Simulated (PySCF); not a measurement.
Unrelated species, one level of theory. Method used: PySCF 2.14.0, density-fitted response routines, TDDFT CAM-B3LYP/def2-SVPD, vertical, gas phase, core orbitals frozen in the response. Geometries: GFN2-xTB; one conformer of each isolated species. Triplets are in the Tamm–Dancoff approximation. 'Strongest' means the level of largest summed f among the lowest 8 singlets; it needn't be the same kind of state in each.

Question: Rank by computed HOMO energy, lowest first.
A. `O=CC1=NN=C(C(F)(F)F)O1`
B. `Cc1cpcc([SiH3])c1`
C. `F/C=P/c1ccncc1`
D. `CC1=PC(F)=PC(C#N)=P1`
E. `COP(=O)(OC)OC`
F. `C[C@H](Cl)CCCl`
G. `F[SiH]` [singlet]
H. `CCN1CCC1`

Answer: A (-10.42 eV), E (-10.08 eV), F (-9.80 eV), D (-8.94 eV), C (-8.66 eV), G (-8.42 eV), B (-8.17 eV), H (-7.51 eV).

```json
{"SMILES": "O=Cc1nnc(C(F)(F)F)o1", "HOMO (eV)": "-10.42", "f (strongest)": "0.38", "strongest (eV)": "5.80", "α (au)": "68.2", "f (S1)": "0.000", "S1 mainly": "H→L (81%)"}
{"SMILES": "COP(=O)(OC)OC", "HOMO (eV)": "-10.08", "f (strongest)": "0.08", "strongest (eV)": "8.25", "α (au)": "71.9", "f (S1)": "0.040", "S1 mainly": "H-1/H→L (≥78%)"}
{"SMILES": "C[C@H](Cl)CCCl", "HOMO (eV)": "-9.80", "f (strongest)": "0.06", "strongest (eV)": "8.35", "α (au)": "76.7", "f (S1)": "0.004", "S1 mainly": "H→L+2 (38%)"}
{"SMILES": "Cc1pc(F)pc(C#N)p1", "HOMO (eV)": "-8.94", "f (strongest)": "0.33", "strongest (eV)": "4.56", "α (au)": "141.5", "f (S1)": "0.017", "S1 mainly": "H→L (62%)"}
{"SMILES": "F/C=P/c1ccncc1", "HOMO (eV)": "-8.66", "f (strongest)": "0.14", "strongest (eV)": "4.92", "α (au)": "100.1", "f (S1)": "0.005", "S1 mainly": "H-1→L (62%)"}
{"SMILES": "F[SiH]", "HOMO (eV)": "-8.42", "f (strongest)": "0.30", "strongest (eV)": "8.29", "α (au)": "30.5", "f (S1)": "0.022", "S1 mainly": "H→L (98%)"}
{"SMILES": "Cc1cpcc([SiH3])c1", "HOMO (eV)": "-8.17", "f (strongest)": "0.50", "strongest (eV)": "6.45", "α (au)": "121.2", "f (S1)": "0.008", "S1 mainly": "H-1→L (44%)"}
{"SMILES": "CCN1CCC1", "HOMO (eV)": "-7.51", "f (strongest)": "0.07", "strongest (eV)": "7.18", "α (au)": "67.6", "f (S1)": "0.026", "S1 mainly": "H→L (89%)"}
```

H and L stand for HOMO and LUMO. A slash joins orbitals within 0.01 eV of each other, whose weights are summed (≥ marks a lower bound).

Cost: 8 timed runs behind this (TDDFT CAM-B3LYP/def2-SVPD; inputs of 3 to 17 atoms) needed 1.1 s to 2.6 min of wall time each (median 81 s), on one thread of Arm Neoverse V1 (where recorded). Some hosts were shared, so the times are rough.
